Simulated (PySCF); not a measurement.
## Magnetisability: `InChI=1S/C3H6N2/c1-2-3-5-4/h2-3H,1,4H2/b5-3+`

Geometry:
```tsv
atom	x (Å)	y (Å)	z (Å)
C1	2.365	0.363	0.042
C2	1.254	-0.378	0.166
C3	-0.090	0.116	-0.049
N4	-1.101	-0.663	0.087
N5	-2.330	-0.174	-0.064
H6	2.316	1.420	-0.236
H7	3.356	-0.062	0.214
H8	1.317	-1.435	0.447
H9	-0.217	1.180	-0.330
H10	-2.445	0.696	-0.587
H11	-3.025	-0.882	-0.262
```

Theory: GIAO HF/6-31G magnetisability, non-relativistic, IEF-PCM chloroform in PySCF 2.14.0. Geometry: PBE0-D3(BJ)/def2-SVP.

How diamagnetic is it, and how anisotropic?

Isotropic -690 × 10⁻³⁰ J/T², or -41.5 × 10⁻⁶ cm³/mol; principal values -881, -628, -559 × 10⁻³⁰ J/T², anisotropy 294 × 10⁻³⁰ J/T² (root of half the summed squared differences of the principal values). The susceptibility is in cgs units.

Split it along the inertial axes a, b, c into diamagnetic and paramagnetic parts about the centre of mass, with the quadrupole moment.


```csv
axis,χ (10⁻⁶ cm³/mol),diamagnetic (10⁻⁶ cm³/mol),paramagnetic (10⁻⁶ cm³/mol),summed x² of all electrons (Å²),quadrupole Θ (D Å)
a,-37.8,-101.6,63.8,129.3,+7.96
b,-33.7,-579.6,546.0,16.7,+0.56
c,-53.1,-619.3,566.3,7.3,-8.52
```
Anisotropies 2χaa − χbb − χcc = +11.1 and 2χbb − χaa − χcc = +23.5 × 10⁻⁶ cm³/mol. Θ is traceless in Buckingham's convention.

Run time: the PySCF run behind this (11 atoms in its input) needed 1.8 s on one thread of Arm Neoverse V1, with a peak memory of 0.42 GiB. The host was shared, so the time is rough.
